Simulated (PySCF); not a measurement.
1-pentyne, C5H8.
SMILES: `C(#C)CCC`

A linear-response calculation (PySCF, def2-SVPD basis, gas phase, vertical, core orbitals frozen in the response) gave these numbers; the functional is withheld.

Orbital energies (eV): HOMO-3 -11.43, HOMO-2 -10.99, HOMO-1 -9.05, HOMO -9.02, LUMO 1.33, LUMO+1 1.91, LUMO+2 2.21.

```
state  E (eV)       f   main configurations (H = HOMO, L = LUMO)
   S1    6.52  0.0000    H→L+4 (31%), H-1→L+3 (28%), H→L+2 (19%)
   S2    6.79  0.0024  H→L+3 (44%), H-1→L+4 (22%), H-1→L+2 (14%)
   S3    6.80  0.0003     H-1→L+3 (62%), H→L+4 (14%), H→L+2 (9%)
   S4    7.48   0.032                     H→L (55%), H→L+1 (34%)
   S5    7.52   0.043                 H-1→L (60%), H-1→L+1 (32%)
   S6    8.32   0.015      H→L+5 (44%), H→L+1 (32%), H→L+2 (11%)
```

Triplets (Tamm–Dancoff): T1 5.36 eV, H→L+3 (41%), H-1→L+4 (23%), H-1→L+2 (13%); T2 5.87 eV, H-1→L+3 (36%), H→L+4 (26%), H→L+2 (16%); T3 5.88 eV, H→L+3 (44%), H-1→L+4 (22%), H-1→L+2 (13%); T4 6.56 eV, H-1→L+3 (50%), H→L+4 (19%), H→L+2 (12%).

Vertical ionisation energy by ΔSCF with the same functional: 10.09 eV. Mean static polarisability: 60.5 au.

Problem. Which of these was used?
A. CAM-B3LYP
B. PBE
C. HF
D. PBE0

Solution. A. CAM-B3LYP is range-separated, 19% exact exchange at short range and 65% at long range (ω = 0.33 bohr⁻¹). In this run −ε(HOMO) = 9.02 eV differs from the ΔSCF value by -1.07 eV, and S1 differs from the orbital gap of 10.35 eV by -3.83 eV. The ratio −ε(HOMO)/IP is 0.89. Usual ranges for neutral molecules in this basis: 0.85 to 0.93 with CAM-B3LYP, 0.5 to 0.7 with PBE, 0.7 to 0.83 with PBE0; with Hartree–Fock the ratio is 1 or more (Koopmans' value less the relaxation energy is the ΔSCF value). The other options: PBE, a GGA without exact exchange; HF, time-dependent Hartree–Fock, 100% exact exchange; PBE0, a global hybrid with 25% exact exchange.

Computed, not measured: TDDFT CAM-B3LYP/def2-SVPD, vertical, gas phase, core orbitals frozen in the response (PySCF). The structure is a single PBE0-D3(BJ)/def2-SVP conformer in the gas phase; no vibrational or solvent corrections.

The run took 68 s on an x86-64 server with one thread, shared host.

The values belong to the conformer `[CH:1]#[C:2][CH2:3][CH2:4][CH3:5]`: C2–C3–C4–C5 180°.
